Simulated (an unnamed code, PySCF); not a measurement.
System: CH₁₁N₃Si₂, net charge 0, singlet state. 
Coordinates optimised at B3LYP-D3(BJ)/def2-TZVP (unnamed code):
```
Si
N 1 1.7228
H 2 1.0072 1 121.05
H 2 1.0093 3 111.50 1 152.51
N 1 1.7240 2 103.62 3 -157.54
H 5 1.0072 1 119.75 2 42.45
H 5 1.0073 6 111.85 1 -148.57
N 1 1.7273 2 122.06 3 87.74
H 8 1.0079 1 120.34 2 -77.81
H 8 1.0098 9 111.17 1 -148.89
Si 1 2.3507 2 107.27 3 -32.15
H 11 1.4887 1 111.38 2 -38.22
H 11 1.4924 12 106.35 1 -120.82
C 11 1.8864 12 109.48 13 -117.49
H 14 1.0911 11 111.67 12 58.04
H 14 1.0915 15 108.36 11 -121.67
H 14 1.0917 15 108.17 16 -116.65
```
Charge 0, spin multiplicity 1.


Wanted: enthalpy of formation at 298 K (from the atomisation energy, B3LYP-D3(BJ)/def2-TZVP harmonic zero-point and thermal terms from PySCF, and the atoms' enthalpies of formation in the G2/97 table, which holds older values for B and Si; no spin-orbit terms, and no core term in the frozen-core levels), in kcal/mol. Cores are frozen in the correlated levels unless marked. Open shells are spin-unrestricted. Spin-orbit coupling is left out. Non-relativistic. The coupled-cluster limit lacks core correlation, which all-electron functionals hold. Basis-set limits of correlation are two-point, X^-3; Hartree-Fock from the larger set.

```tsv
level	program	enthalpy of formation at 298 K (kcal/mol)	minus last row
HF/cc-pV(T+d)Z	unnamed code	353.5	419.8
HF/aug-cc-pV(Q+d)Z	unnamed code	348.5	414.8
PBE0/STO-3G	unnamed code	-264.7	-198.4
HSE06-D3(BJ)/def2-TZVPD	unnamed code + dftd3	-58.2	8.1
B2GP-PLYP/def2-TZVPD	unnamed code	-37.1	29.2
B2PLYP/def2-TZVPD	unnamed code	-41.8	24.5
CCSD(T)/CBS(cc-pV(T+d)Z,cc-pV(Q+d)Z)	unnamed code	-66.3	0.0
```
